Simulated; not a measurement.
Pulling on the C1–H2 bond in CH (multiplicity 2 held). Energies count from the point at 1.124 Å.


R- and RO- levels are restricted; in cc, def2 and unpolarised 6-31G sets they are followed outwards from rest. U- levels take the lowest unrestricted solution at each point, which mixes spins at long bonds. Curves can end on different states.

Cores are frozen in the correlated methods.

The values were computed with an electronic-structure code (Gaussian basis) for Hartree–Fock, density functionals and correlated methods.

Task: One of these levels gives 84.37 kcal/mol for the energy at R = 4.494 Å. Name it.
A. U-PBE/cc-pVTZ
B. RO-wB97X-V/cc-pVTZ
C. RO-MP2/cc-pVTZ
D. RO-PBE/cc-pVTZ

Result: A, U-PBE/cc-pVTZ. The others give 124.61 (RO-PBE/cc-pVTZ), 171.35 (RO-wB97X-V/cc-pVTZ), 113.22 (RO-MP2/cc-pVTZ)

Doubts at one or more of the structures used: a restricted determinant that unrestricted orbitals would lower (RO-PBE/cc-pVTZ, RO-wB97X-V/cc-pVTZ, RO-MP2/cc-pVTZ); a spin-contaminated determinant (U-PBE/cc-pVTZ).

The program is an electronic-structure code.
